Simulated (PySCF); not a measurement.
# BH3O (BH2(OH)): RPA@PBE/STO-6G

Aim: the energy change on altering one bond length of BH3O (BH2(OH)) at RPA@PBE/STO-6G, from 2 runs. 

The calculation is run with PySCF 2.14.0.

### 1 Starting point

BH3O has 5 atoms, charge 0, and is taken as a singlet. SMILES: `[H]B([H])O`. Geometry: a GFN2-xTB relaxation, a rough one for these elements and not checked as a minimum.

Bond lengths: B1–O4 1.325 Å, B1–H2 1.172 Å, B1–H3 1.182 Å, O4–H5 0.958 Å. Angles: B1–O4–H5 117.9°, H2–B1–O4 115.8°, H3–B1–O4 122.8°, H2–B1–H3 121.4°.

### 2 A single-point energy at RPA@PBE/STO-6G

The input, calc.py:

```python
from pyscf import gto, dft
from pyscf.gw.rpa import RPA

mol = gto.M(
    atom='''
B    0.270970   0.302480  -0.108500
H    1.403550   0.390040  -0.395610
H   -0.432910   1.251360  -0.080700
O   -0.159420  -0.918700   0.174490
H   -1.082200  -1.025180   0.410320
''',
    verbose=3,
    max_memory=1860,
    basis='sto-6g',
)

mf = dft.RKS(mol)
mf.xc = 'pbe'
mf.conv_tol = 1e-10
mf.grids.level = 5
mf.kernel()
if not mf.converged:
    mf = mf.newton().run(mf.mo_coeff, mf.mo_occ)

rpa = RPA(mf, frozen=2)
rpa.kernel()
e_exx = mf.to_hf().energy_tot(mf.make_rdm1())
energy = e_exx + rpa.e_corr
print('E(%s) = %.9f' % ('PBE', energy))
```

Run with:

```console
OMP_NUM_THREADS=1 python calc.py
```

Output:

```text
converged SCF energy = -101.380518818319

WARN: Even tempered Gaussians are generated as DF auxbasis for  B O H

E(RPA) = -101.121574751482  E_corr = -0.178658612111046  E_hf = -100.942916139371
E(PBE) = -101.121118900
```

Wall time 2.4 s (1 thread of Arm Neoverse V2, shared host); peak memory 0.17 GiB.

### 3 The distorted shape at the same level

The input, input.py:

```python
from pyscf import gto, dft
from pyscf.gw.rpa import RPA

mol = gto.Mole()
mol.atom = '''
B      2.108220    -1.580134    -0.268077
H      4.248486    -1.414670    -0.810636
H     -0.818081     2.364728    -0.152501
O      1.294901    -3.887830     0.266697
H     -0.448901    -4.089048     0.712351
'''
mol.basis = 'sto-6g'
mol.charge = 0
mol.verbose = 3
mol.unit = 'bohr'
mol.spin = 0
mol.max_memory = 1860
mol.build()

mf = dft.RKS(mol, xc='pbe')
mf.grids.level = 5
mf.conv_tol = 1e-10
mf.kernel()
if not mf.converged:
    mf = mf.newton().run(mf.mo_coeff, mf.mo_occ)

rpa = RPA(mf, frozen=2)
rpa.kernel()
e_exx = mf.to_hf().energy_tot(mf.make_rdm1())
energy = e_exx + rpa.e_corr
print('E = %.10f Eh' % energy)
```

Run with:

```console
OMP_NUM_THREADS=1 python input.py
```

Output:

```text
converged SCF energy = -101.165043719251

WARN: Even tempered Gaussians are generated as DF auxbasis for  H B O

E(RPA) = -100.911106554478  E_corr = -0.281155571576817  E_hf = -100.629950982901
E = -100.9111990389 Eh
```

It took 3 s on 1 thread of Arm Neoverse V2, shared host; peak memory 0.17 GiB.

### 4 What came out

At RPA@PBE/STO-6G, 2 core orbitals frozen:

| quantity | value |
| --- | --- |
| first shape: total energy | -101.12112 Eh |
| first shape: dipole moment (PBE Kohn–Sham density) | 2.02 D |
| first shape: HOMO energy (PBE Kohn–Sham orbitals) | -4.79 eV |
| first shape: LUMO energy (PBE Kohn–Sham orbitals) | 2.00 eV |
| first shape: HOMO–LUMO gap (PBE Kohn–Sham orbitals) | 6.79 eV |
| first shape: RPA correlation energy (valence) | -178.7 mEh |
| distorted shape: total energy | -100.91120 Eh |
| distorted shape: dipole moment (PBE Kohn–Sham density) | 2.53 D |
| distorted shape: HOMO energy (PBE Kohn–Sham orbitals) | -2.20 eV |
| distorted shape: LUMO energy (PBE Kohn–Sham orbitals) | 0.20 eV |
| distorted shape: HOMO–LUMO gap (PBE Kohn–Sham orbitals) | 2.41 eV |
| distorted shape: RPA correlation energy (valence) | -281.2 mEh |
| energy change with the B1–H3 bond stretched from 1.182 to 2.600 Å | 5.712 eV |

One bond (distorted shape) is far stretched, which a spin-restricted single reference describes badly; a broken-symmetry solution may lie lower. With the B1–H3 bond stretched from 1.182 to 2.600 Å the energy rises by 5.71 eV (132 kcal/mol). The first shape isn't relaxed at this level, so the change isn't measured from a minimum. A restricted reference can't describe the breaking bond well at this length. Mulliken charges (first shape) of the mean-field density run from -0.28 on O4 to +0.26 on H5.
